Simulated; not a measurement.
Reaction: CH5Si (SMILES C[SiH2], doublet) → CH5Si- (SMILES C[SiH2-]) (an electron is taken up)
Each species at its own B3LYP-D3(BJ)/def2-TZVP minimum.

Total energies in hartree. UHF or UKS for unpaired electrons; spin-orbit terms are left out. Correlated methods leave the cores frozen. No relativity.

```tsv
species	HF/aug-cc-pV(T+d)Z	CCSD(T)/aug-cc-pV(T+d)Z	HF/aug-cc-pV(Q+d)Z	CCSD(T)/aug-cc-pV(Q+d)Z	CCSD(T)/aug-cc-pV(D+d)Z	CCSDT(Q)/aug-cc-pV(D+d)Z
1: CH5Si (SMILES C[SiH2], doublet)	-329.70399	-330.04699	-329.70944	-330.06573	-329.97492	-329.97630
2: CH5Si- (SMILES C[SiH2-])	-329.69892	-330.08588	-329.70414	-330.10492	-330.01158	-330.01327
```

Q: Work out the adiabatic electron affinity (0 K, harmonic B3LYP-D3(BJ) zero-point energies), positive where energy is released in eV: take Hartree-Fock from aug-cc-pV(Q+d)Z, extrapolate the CCSD(T) correlation energy as X^-3 (X = 3, 4), and add CCSDT(Q) - CCSD(T) in aug-cc-pV(D+d)Z. The further terms named in the bracket sum to +0.00202 hartree. 1 hartree = 27.211 eV.

A: 
Species 1: correlation (64·(-0.35629) - 27·(-0.34300))/37 = -0.36599; step -0.00138; E1 = -329.70944 + (-0.36599) + (-0.00138) = -330.07681
Species 2: correlation (64·(-0.40078) - 27·(-0.38696))/37 = -0.41086; step -0.00169; E2 = -329.70414 + (-0.41086) + (-0.00169) = -330.11669
+1·E1 -1·E2 +0.00202 = 0.04190 hartree = 1.14 eV.
